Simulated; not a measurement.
Geometry (Å), basis def2-TZVPD:
```xyz
3

O      1.13996    -0.25450     0.02055
O      0.00546     0.47937     0.02575
O     -1.14542    -0.22487    -0.04629
```

Output of a run of the program:

```
WARN dft: RAYON_NUM_THREADS=1 ignored (pool sized by the plan → 1); use --threads N
Functional definition: wB97X
integrals: 0.04 GiB planned
552 factors; their error is unknown
integrals: 0.07 GiB planned
156 factors; integrals over basis functions are off by at most 2.4e-5 eV
mean field: 0.38 GiB planned
mean field evaluation 1: about -6129.2324 eV, gradient 5.6e1 eV
mean field evaluation 2: about -6120.0524 eV, gradient 1.0e2 eV
mean field evaluation 4: about -6134.1242 eV, gradient 1.2e0 eV
mean field evaluation 8: about -6134.1397 eV, gradient 2.9e-1 eV
mean field evaluation 16: about -6134.1398 eV, gradient 7.3e-5 eV
mean field -6134.13983191 eV, -225.4254809532 hartree, gradient 7.3e-5 eV, S^2 0.000000; 0 other end points of the search recorded, 0 dependent functions left out
reference -6134.13978769 eV, -225.4254793284 hartree; 12, 12 occupied and 108, 108 virtual orbitals, 552 factors
Total energy: -6134.13978769 eV, -225.4254793284 hartree
```

Task: Write an input that produces this run.

Result: One answer among several that fit: 
Input:
```yaml
crystal:
  periodic: [false, false, false]
  atoms:
    - {symbol: O, position_ang: [1.13995611, -0.25449883, 0.02054648]}
    - {symbol: O, position_ang: [0.00546174, 0.47936869, 0.02574851]}
    - {symbol: O, position_ang: [-1.14541786, -0.22486987, -0.04629499]}
basis:
  gaussian:
    orbitals: def2-TZVPD
hamiltonian:
  xc: {name: wB97X}
```
